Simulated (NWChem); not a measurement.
A series in which one site is exchanged, each optimised at PBE0/def2-SVP with NWChem, gas phase unless a solvent is named. This build's default masses of Se (78.918 u) and Br (79.917 u) are each other's, which moves their modes by up to 0.6 %.

A: C=C=CCl (C3H3Cl; site = Cl)
B: C=C=CF (C₃H₃F; site = F)
C: C=C=CBr (C3H3Br; site = Br)
D: C=C=C (C3H4; site = H)

Values for A:

- orbital gap (eV), PBE0/def2-SVP = 6.68
- vertical ionisation energy, ΔSCF, CAM-B3LYP/def2-SVP (eV) = 9.55
- lowest singlet excitation, CAM-B3LYP/def2-SVPD, TDA (eV) = 4.97
- SMD solvation free energy in water, PBE0/def2-SVP (kcal/mol) = 0.3
- SMD solvation free energy in n-hexane, PBE0/def2-SVP (kcal/mol) = -3.0

Problem. How do these values change for the other members?

Solution. 
| change from A | B | C | D |
|---|---|---|---|
| orbital gap (eV), PBE0/def2-SVP | +0.22 | -0.40 | +1.42 |
| vertical ionisation energy, ΔSCF, CAM-B3LYP/def2-SVP (eV) | +0.28 | -0.14 | +0.51 |
| lowest singlet excitation, CAM-B3LYP/def2-SVPD, TDA (eV) | 0.00 | -0.27 | +1.02 |
| SMD solvation free energy in water, PBE0/def2-SVP (kcal/mol) | +0.6 | -0.6 | +0.7 |
| SMD solvation free energy in n-hexane, PBE0/def2-SVP (kcal/mol) | +1.2 | -0.7 | +1.0 |
